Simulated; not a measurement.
Z-matrix (Å, degrees):
```
C
S 1 1.799
H 1 1.090 2 106.1
H 1 1.090 2 110.6 3 117.5
H 1 1.090 2 112.3 3 -118.6
C 2 1.795 1 101.6 3 -169.6
F 6 1.389 2 110.8 1 69.6
C 6 1.506 2 115.8 1 -54.0
H 6 1.095 2 103.7 1 -175.9
H 8 1.091 6 110.9 2 63.1
H 8 1.092 6 109.5 2 -177.6
H 8 1.090 6 110.2 2 -57.7
```

Total charge 0; spin multiplicity 1.

(1) List the B3LYP/def2-TZVPP orbital energies in eV. (Estimate.)

Answers

(1) The calculation gave: Occupied: -2417.81, -671.26, -279.69, -277.53, -277.00, -215.80, -160.38, -160.28, -160.12, -32.64, -22.29, -20.51, -18.39, -16.18, -14.14, -13.18, -12.82, -11.96, -11.56, -11.07, -10.99, -10.17, -9.31, -8.57, -6.53. Lowest empty: 0.49, 1.06, 1.69, 1.89, 2.19, 2.38, 2.90, 2.97.

B3LYP here is the variant with VWN-RPA as its local correlation; programs differ in this.
